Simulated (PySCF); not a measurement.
## Level of theory and adiabatic energies of losing or gaining an electron: thioacetamide

Structure: `CC(N)=S` (C2H5NS).

All levels share the PBE0-D3(BJ)/ma-def2-SVP structures and the PBE0-D3(BJ)/ma-def2-SVP thermal terms; only the single-point energies (PySCF) change. Values are adiabatic energies of losing or gaining an electron (0 K, eV).

| level | ionisation energy to the radical cation | time |
| --- | --- | --- |
| PBE0-D3(BJ)/def2-SVP | 8.07 | 19 s |
| PBE0-D3(BJ)/cc-pVTZ | 8.12 | 87 s |
| PBE0-D3(BJ)/def2-TZVPD | 8.16 | 92 s |
| PBE0-D3(BJ)/ma-def2-TZVP | 8.16 | – |
| PBE0-D3(BJ)/6-311+G** | 8.22 | 48 s |

Times are wall times for all single points of a level on 1 thread of Arm Neoverse V1, a shared host; the dash marks the run that also made the structures.

The spread: 0.15 eV, from 8.07 to 8.22.
